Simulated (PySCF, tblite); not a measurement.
# C₅H₈O: tautomers

What do calculations give for the tautomers of C₅H₈O (`O=C1CCCC1`)?

Programs: tblite 0.8.0 and PySCF 2.14.0, with routines of our own; each step states its level. All values are computed. Atoms count from 0.

### Step 1. The system as given

14 atoms, charge 0, multiplicity 1; geometry from: start built from the parent or by distance geometry.

### Step 2. Optimising the geometry with GFN2-xTB

The job: settings as JSON, then the geometry in Å.

```
{"job": {"kind": "relax", "xc": "GFN2-xTB", "basis": "xTB"}, "charge": 0, "multiplicity": 1}
O      1.072900     2.225700     0.353300
C      0.566000     1.182500    -0.042700
C      1.299800    -0.140500    -0.258600
C      0.217300    -1.128000     0.151500
C     -1.024300    -0.357400     0.551700
C     -0.867000     0.865100    -0.362400
H      1.448800    -0.185500    -1.387000
H      2.220600    -0.206700     0.312400
H      0.591700    -1.762200     1.015900
H     -0.089600    -1.758000    -0.694700
H     -1.029700     0.027300     1.569100
H     -1.957400    -0.924400     0.316800
H     -0.913200     0.486700    -1.398100
H     -1.537300     1.674600    -0.171400
```

Started as:

```
OMP_NUM_THREADS=1 python redox_run.py task.json out
```

This one command runs all jobs of the session in turn.

The program printed:

```text
step      E/eV     max force
  0    -512.50915    2.210
  1    -512.62395    3.136
  2    -512.68683    0.832
  3    -512.71831    0.490
  4    -512.75495    0.348
  5    -512.76977    0.318
  6    -512.78419    0.289
  7    -512.79551    0.257
  8    -512.80413    0.236
  9    -512.81132    0.214
 10    -512.82007    0.249
 11    -512.83091    0.269
 12    -512.84276    0.261
 13    -512.85376    0.233
 14    -512.86316    0.277
 15    -512.87132    0.281
 16    -512.87859    0.244
 17    -512.88551    0.188
 18    -512.89294    0.245
 19    -512.90177    0.345
 20    -512.91222    0.364
 21    -512.92262    0.266
 22    -512.93102    0.272
 23    -512.93753    0.294
 24    -512.94417    0.281
 25    -512.95150    0.299
 26    -512.95688    0.226
 27    -512.93813    1.527
 28    -512.96065    0.121
 29    -512.96202    0.098
 30    -512.96461    0.171
 31    -512.96553    0.090
 32    -512.96711    0.104
 33    -512.96773    0.097
 34    -512.96876    0.076
 35    -512.96948    0.081
 36    -512.97047    0.107
 37    -512.97170    0.132
 38    -512.97383    0.138
 39    -512.97727    0.191
 40    -512.98237    0.235
 41    -512.98834    0.312
 42    -512.99391    0.216
 43    -512.98398    1.129
 44    -513.00170    0.151
 45    -513.00367    0.113
 46    -513.00679    0.098
 47    -513.00801    0.109
 48    -513.00989    0.105
 49    -513.01085    0.118
 50    -513.01155    0.117
 51    -513.01205    0.102
 52    -513.01263    0.068
 53    -513.01316    0.052
 54    -513.01368    0.057
 55    -513.01408    0.049
 56    -513.01454    0.048
 57    -513.01499    0.051
 58    -513.01528    0.033
 59    -513.01538    0.021
 60    -513.01542    0.015
 61    -513.01544    0.011
 62    -513.01546    0.010
```

Along the way: (not every step is listed)

| step | energy from step 0 (eV) | largest force (eV/Å) |
| --- | --- | --- |
| 0 | 0.0000 | 2.2099 |
| 1 | -0.1148 | 3.1360 |
| 2 | -0.1777 | 0.8316 |
| 3 | -0.2092 | 0.4903 |
| 4 | -0.2458 | 0.3484 |
| 5 | -0.2606 | 0.3185 |
| 6 | -0.2750 | 0.2894 |
| 7 | -0.2864 | 0.2574 |
| 8 | -0.2950 | 0.2360 |
| 12 | -0.3336 | 0.2612 |
| 16 | -0.3694 | 0.2440 |
| 20 | -0.4031 | 0.3638 |
| 24 | -0.4350 | 0.2810 |
| 28 | -0.4515 | 0.1212 |
| 32 | -0.4580 | 0.1044 |
| 36 | -0.4613 | 0.1069 |
| 40 | -0.4732 | 0.2355 |
| 44 | -0.4926 | 0.1512 |
| 48 | -0.5007 | 0.1048 |
| 52 | -0.5035 | 0.0682 |
| 56 | -0.5054 | 0.0479 |
| 57 | -0.5058 | 0.0510 |
| 58 | -0.5061 | 0.0326 |
| 59 | -0.5062 | 0.0206 |
| 60 | -0.5063 | 0.0153 |
| 61 | -0.5063 | 0.0108 |
| 62 | -0.5063 | 0.0098 |

Close pairs (by a distance rule), those that changed most:

| bond | before (Å) | after (Å) | change (Å) |
| --- | --- | --- | --- |
| C2–H6 | 1.139 | 1.089 | -0.050 |
| C3–H8 | 1.136 | 1.089 | -0.047 |
| C4–H11 | 1.117 | 1.089 | -0.028 |
| O0–C1 | 1.226 | 1.201 | -0.024 |
| C5–H13 | 1.068 | 1.089 | +0.021 |
| C3–C4 | 1.515 | 1.531 | +0.016 |
| C1–C2 | 1.528 | 1.515 | -0.013 |
| C1–C5 | 1.502 | 1.515 | +0.013 |

The next job starts from the end point, and lists it.

### Step 3. Vibrational analysis with GFN2-xTB

The job: settings as JSON, then the geometry in Å.

```
{"job": {"kind": "ir", "xc": "GFN2-xTB", "basis": "xTB"}, "charge": 0, "multiplicity": 1}
O      1.088923     2.175239    -0.776595
C      0.576446     1.152123    -0.410921
C      1.302236    -0.132636    -0.068557
C      0.209172    -1.192354     0.034733
C     -1.010701    -0.408713     0.525281
C     -0.907944     0.921274    -0.215538
H      2.074818    -0.357200    -0.802716
H      1.796196     0.019197     0.894429
H      0.475663    -2.007109     0.706052
H      0.007514    -1.613524    -0.951644
H     -0.935243    -0.241137     1.600980
H     -1.945685    -0.929615     0.325494
H     -1.359771     0.855146    -1.208490
H     -1.372982     1.758364     0.303160
```

The program printed:

```text
mode    cm-1     km/mol
  1     100.7      8.56
  2     221.8      0.01
  3     449.2      2.21
  4     473.4     12.64
  5     556.4      3.38
  6     589.2      7.05
  7     741.0      3.30
  8     852.7      2.04
  9     854.6     18.24
 10     930.5      5.83
 11     955.7      0.02
 12     977.9      0.35
 13    1024.9     17.20
 14    1095.6      1.31
 15    1106.4      8.09
 16    1136.8    140.17
 17    1154.2      0.06
 18    1189.5      0.10
 19    1214.0      0.72
 20    1261.2      6.22
 21    1276.9      3.99
 22    1311.1      2.49
 23    1318.5      0.30
 24    1436.5      2.17
 25    1437.4     23.81
 26    1489.1      1.55
 27    1499.7      0.72
 28    1801.9    380.31
 29    2964.7      1.21
 30    2966.4      6.31
 31    2982.3      0.21
 32    2994.9     81.85
 33    3011.9     17.49
 34    3013.0     19.16
 35    3016.6     45.08
 36    3017.6     42.03
ZPE 313.566  H(298)-E 330.591  G(298)-E 239.353 kJ/mol  S 306.02 J/(mol K)
```

The strongest bands and the atoms that carry them (share of the mass-weighted mode):

| cm⁻¹ | km/mol | atoms |
| --- | --- | --- |
| 855 | 18.2 | H8 13 %, H11 13 %, C4 11 %, C3 11 % |
| 1137 | 140.2 | C1 57 %, C2 10 %, C5 10 % |
| 1437 | 23.8 | H6 33 %, H7 32 %, H13 13 %, H12 12 % |
| 1802 | 380.3 | C1 63 %, O0 36 % |
| 2995 | 81.8 | H10 44 %, H9 41 % |
| 3013 | 19.2 | H13 43 %, H6 37 %, H11 12 % |
| 3017 | 45.1 | H13 40 %, H6 27 %, H8 18 % |
| 3018 | 42.0 | H11 47 %, H8 33 % |

### Step 4. Relaxing the molecule at PBE0-D3(BJ)/def2-SVP

Settings changed since step 3:

```diff
@@ -1,2 +1,2 @@
-{"job": {"kind": "ir", "xc": "GFN2-xTB", "basis": "xTB"}, "charge": 0, "multiplicity": 1}
+{"job": {"xc": "PBE0", "basis": "def2-SVP", "d3": "d3bj", "grid": 1, "kind": "geom"}, "charge": 0, "multiplicity": 1}
 O      1.088923     2.175239    -0.776595
```

The program printed:

```text
step   0  E = -270.07221198  max force = 0.009072
step   1  E = -270.07321692  max force = 0.002098
step   2  E = -270.07323559  max force = 0.000158
step   3  E = -270.07323393  max force = 0.000708
step   4  E = -270.07323018  max force = 0.000867
step   5  E = -270.07323178  max force = 0.000351
optimisation converged
```

Wall time 49 s (1 thread of Arm Neoverse N1, shared host).

The steps of the relaxation:

| step | energy from step 0 (eV) | largest force component (eV/Å) |
| --- | --- | --- |
| 0 | 0.0000 | 0.4665 |
| 1 | -0.0273 | 0.1079 |
| 2 | -0.0279 | 0.0081 |
| 3 | -0.0278 | 0.0364 |
| 4 | -0.0277 | 0.0446 |
| 5 | -0.0278 | 0.0180 |

Close pairs (by a distance rule), those that changed most:

| bond | before (Å) | after (Å) | change (Å) |
| --- | --- | --- | --- |
| C2–H7 | 1.093 | 1.105 | +0.012 |
| C5–H12 | 1.093 | 1.105 | +0.012 |
| C3–H9 | 1.091 | 1.103 | +0.012 |
| C4–H10 | 1.091 | 1.103 | +0.012 |
| C4–H11 | 1.089 | 1.099 | +0.011 |
| C3–H8 | 1.089 | 1.099 | +0.010 |
| C5–H13 | 1.089 | 1.099 | +0.010 |
| C2–H6 | 1.089 | 1.099 | +0.010 |

The final coordinates are the input of the step that follows.

| at the end point | value |
| --- | --- |
| rotational constants (GHz, main isotopes) | 6.675, 3.366, 2.422 |
| dipole moment (D) | 2.87 |

### Step 5. Harmonic vibrations (C₅H₈O): PBE0-D3(BJ)/def2-SVP

The job: settings as JSON, then the geometry in Å.

```
{"job": {"xc": "PBE0", "basis": "def2-SVP", "d3": "d3bj", "grid": 2, "kind": "hessian"}, "charge": 0, "multiplicity": 1}
O      0.979693     2.184791    -0.893447
C      0.520096     1.158508    -0.468900
C      1.307683    -0.096940    -0.114832
C      0.252018    -1.186390     0.049175
C     -0.974094    -0.429782     0.579625
C     -0.954247     0.885134    -0.194914
H      2.095232    -0.291186    -0.856434
H      1.815815     0.110729     0.844297
H      0.566913    -2.008901     0.707050
H      0.017040    -1.629404    -0.933411
H     -0.848075    -0.231190     1.657331
H     -1.910169    -0.994281     0.463182
H     -1.443267     0.777452    -1.179699
H     -1.426934     1.745113     0.300490
```

The program printed:

```text
coarse grid: 11480 points
cycle   1  E = -269.9001362817  dE =  7.623e-01  |g| = 7.674e-01  |ddm| = 3.807e+00
cycle   2  E = -269.5552636244  dE =  3.449e-01  |g| = 1.534e+00  |ddm| = 3.669e+00
cycle   3  E = -270.0196966229  dE = -4.644e-01  |g| = 1.602e-01  |ddm| = 2.810e+00
cycle   4  E = -270.0255762871  dE = -5.880e-03  |g| = 5.536e-02  |ddm| = 2.077e-01
cycle   5  E = -270.0262983851  dE = -7.221e-04  |g| = 8.167e-03  |ddm| = 6.061e-02
cycle   6  E = -270.0263116408  dE = -1.326e-05  |g| = 3.127e-03  |ddm| = 9.967e-03
cycle   7  E = -270.0263138135  dE = -2.173e-06  |g| = 7.358e-04  |ddm| = 5.783e-03
final grid: 110224 points
cycle   8  E = -270.0731887274  dE = -1.186e-05  |g| = 1.169e-02  |ddm| = 3.371e-02
cycle   9  E = -270.0731097010  dE =  7.903e-05  |g| = 2.308e-02  |ddm| = 3.427e-02
cycle  10  E = -270.0732171555  dE = -1.075e-04  |g| = 1.619e-03  |ddm| = 2.510e-02
cycle  11  E = -270.0732177549  dE = -5.994e-07  |g| = 1.487e-04  |ddm| = 1.820e-03
cycle  12  E = -270.0732177601  dE = -5.205e-09  |g| = 3.640e-05  |ddm| = 2.726e-04
cycle  13  E = -270.0732177604  dE = -2.718e-10  |g| = 1.551e-05  |ddm| = 6.866e-05
cycle  14  E = -270.0732177604  dE = -5.952e-11  |g| = 1.814e-06  |ddm| = 1.916e-05
converged SCF energy = -270.0732177604

mode    cm-1
  1     101.7
  2     242.6
  3     450.0
  4     479.0
  5     561.6
  6     586.1
  7     713.6
  8     827.1
  9     851.2
 10     920.5
 11     921.5
 12     950.3
 13     982.3
 14    1045.9
 15    1152.4
 16    1175.6
 17    1183.0
 18    1210.2
 19    1250.7
 20    1293.1
 21    1301.5
 22    1336.3
 23    1339.9
 24    1413.0
 25    1415.0
 26    1463.5
 27    1479.5
 28    1902.0
 29    3061.5
 30    3064.5
 31    3068.9
 32    3072.7
 33    3139.8
 34    3144.1
 35    3150.7
 36    3152.5
ZPE 319.424  H(298)-E 336.414  G(298)-E 243.580 kJ/mol  S 311.37 J/(mol K)
```

Run time: 7.4 min. Hardware: 1 thread of Arm Neoverse N1, shared host; peak memory 1.7 GiB.

Zero-point energy 319.42 kJ/mol (xTB gave 313.57).

### Step 6. Single point (C5H8O): PBE0-D3(BJ)/def2-TZVP

Geometry: PBE0-D3(BJ)/def2-SVP.

Settings changed since step 5:

```diff
@@ -1,2 +1,2 @@
-{"job": {"xc": "PBE0", "basis": "def2-SVP", "d3": "d3bj", "grid": 2, "kind": "hessian"}, "charge": 0, "multiplicity": 1}
+{"job": {"kind": "sp", "xc": "PBE0", "basis": "def2-TZVP", "d3": "d3bj", "grid": 2}, "charge": 0, "multiplicity": 1}
 O      0.979693     2.184791    -0.893447
```

The program printed:

```text
coarse grid: 11480 points
cycle   1  E = -270.2517660749  dE =  7.943e-01  |g| = 7.910e-01  |ddm| = 2.739e+00
cycle   2  E = -269.9045047319  dE =  3.473e-01  |g| = 1.573e+00  |ddm| = 6.404e+00
cycle   3  E = -270.3711250365  dE = -4.666e-01  |g| = 1.828e-01  |ddm| = 5.360e+00
cycle   4  E = -270.3783291224  dE = -7.204e-03  |g| = 6.353e-02  |ddm| = 2.030e-01
cycle   5  E = -270.3792557289  dE = -9.266e-04  |g| = 8.672e-03  |ddm| = 5.171e-02
cycle   6  E = -270.3792698075  dE = -1.408e-05  |g| = 3.195e-03  |ddm| = 7.307e-03
cycle   7  E = -270.3792719371  dE = -2.130e-06  |g| = 8.664e-04  |ddm| = 7.203e-03
final grid: 110224 points
cycle   8  E = -270.3678146401  dE = -5.204e-05  |g| = 1.200e-02  |ddm| = 7.593e-02
cycle   9  E = -270.3677349486  dE =  7.969e-05  |g| = 2.370e-02  |ddm| = 2.801e-02
cycle  10  E = -270.3678426828  dE = -1.077e-04  |g| = 1.904e-03  |ddm| = 2.387e-02
cycle  11  E = -270.3678434100  dE = -7.272e-07  |g| = 2.829e-04  |ddm| = 3.170e-03
cycle  12  E = -270.3678434290  dE = -1.900e-08  |g| = 6.093e-05  |ddm| = 3.029e-04
cycle  13  E = -270.3678434298  dE = -7.429e-10  |g| = 2.147e-05  |ddm| = 1.086e-04
converged SCF energy = -270.3678434298
```

Wall time 20 s (1 thread of Arm Neoverse N1, shared host); peak memory 0.71 GiB.

### Step 7. Single point (C5H8O): PBE0-D3(BJ)/def2-TZVP in methanol

Geometry: PBE0-D3(BJ)/def2-SVP.

Settings changed since step 6:

```diff
@@ -1,2 +1,2 @@
-{"job": {"kind": "sp", "xc": "PBE0", "basis": "def2-TZVP", "d3": "d3bj", "grid": 2}, "charge": 0, "multiplicity": 1}
+{"job": {"kind": "sp", "xc": "PBE0", "basis": "def2-TZVP", "d3": "d3bj", "grid": 2, "solvent": "methanol"}, "charge": 0, "multiplicity": 1}
 O      0.979693     2.184791    -0.893447
```

The program printed:

```text
final grid: 110224 points
cycle   1  E = -270.3758325085  dE = -7.529e-04  |g| = 5.898e-02  |ddm| = 2.975e-01
cycle   2  E = -270.3741235626  dE =  1.709e-03  |g| = 1.155e-01  |ddm| = 2.361e-01
cycle   3  E = -270.3764813975  dE = -2.358e-03  |g| = 3.050e-03  |ddm| = 1.353e-01
cycle   4  E = -270.3764832231  dE = -1.826e-06  |g| = 1.728e-03  |ddm| = 6.512e-03
cycle   5  E = -270.3764839805  dE = -7.574e-07  |g| = 3.118e-04  |ddm| = 3.980e-03
cycle   6  E = -270.3764840009  dE = -2.037e-08  |g| = 7.880e-05  |ddm| = 6.508e-04
cycle   7  E = -270.3764840022  dE = -1.290e-09  |g| = 2.695e-05  |ddm| = 9.867e-05
converged SCF energy = -270.3764840022
```

It took 19 s on 1 thread of Arm Neoverse N1, shared host; peak memory 0.77 GiB.

### Step 8. Geometry optimisation with GFN2-xTB

This step treats C5H8O, `OC1=CCCC1`.

The job: settings as JSON, then the geometry in Å.

```
{"job": {"kind": "relax", "xc": "GFN2-xTB", "basis": "xTB"}, "charge": 0, "multiplicity": 1}
O      2.427300     0.492500     0.060900
C      1.048200     0.340700     0.012500
C      0.197300     1.292600    -0.217400
C     -1.219900     0.797800    -0.173500
C     -1.025600    -0.740300    -0.124700
C      0.408600    -0.986600     0.304200
H      2.818100    -0.351000     0.276300
H      0.452400     2.337500    -0.419600
H     -1.700900     1.128300     0.758100
H     -1.818800     1.091000    -1.013400
H     -1.754500    -1.240200     0.507700
H     -1.176300    -1.144300    -1.147900
H      0.459800    -1.217000     1.397800
H      0.883000    -1.801800    -0.265400
```

The program printed:

```text
step      E/eV     max force
  0    -512.37484    2.438
  1    -512.40959    2.285
  2    -512.45558    0.225
  3    -512.45920    0.171
  4    -512.46317    0.151
  5    -512.46416    0.086
  6    -512.46475    0.076
  7    -512.46535    0.086
  8    -512.46581    0.072
  9    -512.46601    0.030
 10    -512.46608    0.015
 11    -512.46611    0.019
 12    -512.46615    0.017
 13    -512.46618    0.015
 14    -512.46620    0.013
 15    -512.46623    0.013
 16    -512.46624    0.010
 17    -512.46625    0.009
```

Step by step:

| step | energy from step 0 (eV) | largest force (eV/Å) |
| --- | --- | --- |
| 0 | 0.0000 | 2.4378 |
| 1 | -0.0348 | 2.2846 |
| 2 | -0.0807 | 0.2248 |
| 3 | -0.0844 | 0.1709 |
| 4 | -0.0883 | 0.1515 |
| 5 | -0.0893 | 0.0863 |
| 6 | -0.0899 | 0.0760 |
| 7 | -0.0905 | 0.0861 |
| 8 | -0.0910 | 0.0723 |
| 9 | -0.0912 | 0.0300 |
| 10 | -0.0912 | 0.0151 |
| 11 | -0.0913 | 0.0186 |
| 12 | -0.0913 | 0.0166 |
| 13 | -0.0913 | 0.0151 |
| 14 | -0.0914 | 0.0133 |
| 15 | -0.0914 | 0.0133 |
| 16 | -0.0914 | 0.0102 |
| 17 | -0.0914 | 0.0091 |

Distances of close pairs at the start and the end, largest changes first:

| bond | before (Å) | after (Å) | change (Å) |
| --- | --- | --- | --- |
| C1–C2 | 1.297 | 1.326 | +0.029 |
| O0–C1 | 1.388 | 1.362 | -0.026 |
| C5–H12 | 1.119 | 1.095 | -0.024 |
| C2–H7 | 1.094 | 1.073 | -0.021 |
| C4–H11 | 1.110 | 1.090 | -0.020 |
| C4–C5 | 1.517 | 1.535 | +0.018 |
| C3–H9 | 1.072 | 1.091 | +0.018 |
| C3–C4 | 1.551 | 1.539 | -0.012 |

The next job starts from the end point, and lists it.

### Step 9. Harmonic vibrations with GFN2-xTB

The job: settings as JSON, then the geometry in Å.

```
{"job": {"kind": "ir", "xc": "GFN2-xTB", "basis": "xTB"}, "charge": 0, "multiplicity": 1}
O      2.425642     0.487888     0.076609
C      1.072291     0.341475     0.026982
C      0.191340     1.299820    -0.226838
C     -1.214706     0.781909    -0.160793
C     -1.038737    -0.747331    -0.141946
C      0.411689    -0.984229     0.302897
H      2.832881    -0.363185     0.270240
H      0.419687     2.329412    -0.427048
H     -1.706797     1.136406     0.750036
H     -1.814848     1.113718    -1.009013
H     -1.755415    -1.236831     0.515384
H     -1.179909    -1.141888    -1.148561
H      0.471630    -1.213864     1.371818
H      0.883897    -1.804247    -0.244100
```

The program printed:

```text
mode    cm-1     km/mol
  1     115.6      0.70
  2     242.1      3.12
  3     281.3    140.81
  4     376.3      5.49
  5     462.0      0.16
  6     577.0      6.16
  7     653.2      5.33
  8     772.2     25.29
  9     825.3      1.31
 10     897.0     14.33
 11     927.8     21.95
 12     971.0      2.20
 13    1013.6      4.79
 14    1052.2      0.05
 15    1101.8      2.65
 16    1116.7      0.75
 17    1138.2     87.94
 18    1177.7     17.20
 19    1196.7      0.57
 20    1228.1     60.14
 21    1274.2     63.66
 22    1296.3     15.30
 23    1309.0     54.98
 24    1335.8     97.21
 25    1468.8      0.41
 26    1482.3      0.18
 27    1498.5      1.38
 28    1742.4     95.54
 29    2928.4     33.73
 30    2930.6     42.66
 31    2960.9     41.72
 32    2981.3     52.14
 33    2993.5     69.16
 34    3011.2     45.15
 35    3152.2     29.99
 36    3545.0     26.62
ZPE 311.243  H(298)-E 329.270  G(298)-E 234.677 kJ/mol  S 317.27 J/(mol K)
```

Which atoms move in the most intense modes:

| cm⁻¹ | km/mol | atoms |
| --- | --- | --- |
| 281 | 140.8 | H6 92 % |
| 1138 | 87.9 | H6 58 %, H7 20 % |
| 1228 | 60.1 | C1 18 %, H10 14 %, C2 12 %, H11 11 % |
| 1274 | 63.7 | H12 19 %, H13 16 %, H6 14 % |
| 1309 | 55.0 | H11 31 %, C1 13 %, C5 13 %, C4 11 % |
| 1336 | 97.2 | C1 26 %, H11 14 %, C5 13 %, H10 11 % |
| 1742 | 95.5 | C1 55 %, C2 39 % |
| 2994 | 69.2 | H11 68 %, H9 12 %, H10 11 % |

### Step 10. Optimising the geometry at PBE0-D3(BJ)/def2-SVP

This step treats C5H8O, `OC1=CCCC1`.

Settings changed since step 9:

```diff
@@ -1,2 +1,2 @@
-{"job": {"kind": "ir", "xc": "GFN2-xTB", "basis": "xTB"}, "charge": 0, "multiplicity": 1}
+{"job": {"xc": "PBE0", "basis": "def2-SVP", "d3": "d3bj", "grid": 1, "kind": "geom"}, "charge": 0, "multiplicity": 1}
 O      2.425642     0.487888     0.076609
```

The program printed:

```text
step   0  E = -270.04891976  max force = 0.018527
step   1  E = -270.05043793  max force = 0.001971
step   2  E = -270.05047490  max force = 0.000612
step   3  E = -270.05048876  max force = 0.000731
step   4  E = -270.05047656  max force = 0.000846
step   5  E = -270.05047538  max force = 0.000341
step   6  E = -270.05047841  max force = 0.000108
step   7  E = -270.05048054  max force = 0.000103
optimisation converged
```

It took 64 s on 1 thread of Arm Neoverse N1, shared host.

Step by step:

| step | energy from step 0 (eV) | largest force component (eV/Å) |
| --- | --- | --- |
| 0 | 0.0000 | 0.9527 |
| 1 | -0.0413 | 0.1014 |
| 2 | -0.0423 | 0.0315 |
| 3 | -0.0427 | 0.0376 |
| 4 | -0.0424 | 0.0435 |
| 5 | -0.0423 | 0.0175 |
| 6 | -0.0424 | 0.0056 |
| 7 | -0.0425 | 0.0053 |

Close pairs (by a distance rule), those that changed most:

| bond | before (Å) | after (Å) | change (Å) |
| --- | --- | --- | --- |
| C2–H7 | 1.073 | 1.091 | +0.017 |
| C1–C2 | 1.326 | 1.341 | +0.014 |
| O0–C1 | 1.362 | 1.348 | -0.014 |
| C3–H8 | 1.094 | 1.108 | +0.013 |
| C5–H12 | 1.095 | 1.107 | +0.012 |
| C3–H9 | 1.091 | 1.103 | +0.012 |
| C5–H13 | 1.093 | 1.105 | +0.012 |
| C4–H10 | 1.089 | 1.100 | +0.011 |

The next job starts from the end point, and lists it.

| at the end point | value |
| --- | --- |
| point group (found at 0.08 Å tolerance) | C1 |
| rotational constants (GHz, main isotopes) | 7.176, 3.218, 2.342 |
| dipole moment (D) | 1.92 |

(Continued in part 2 of 4.)
